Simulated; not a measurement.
We consider solid bromine, described by RPBE (PAW).

Settings: plane-wave cutoff 520 eV, 10×10×4 k mesh (along the axes of the cell as run), Fermi–Dirac smearing 0.01 eV, scalar-relativistic PAW data made under PBE.

Computed at the level's own relaxed cell.

Task: Give the computed c axis length, equilibrium volume per atom, equilibrium lattice constant a and lattice parameter b.

Result: 
- c axis length: 9.138 Å
- equilibrium volume per atom: 54.68 Å³/atom
- equilibrium lattice constant a: 9.716 Å
- lattice parameter b: 4.920 Å

Note: the relaxed cell is far larger than that of real solid bromine, mostly along a, the stacking direction of the molecular layers. RPBE has no dispersion term and barely binds these layers, so the minimum is shallow.

The computed numbers hold no vibrational or temperature effects.

The result took about 7 core-minutes (a rough figure).
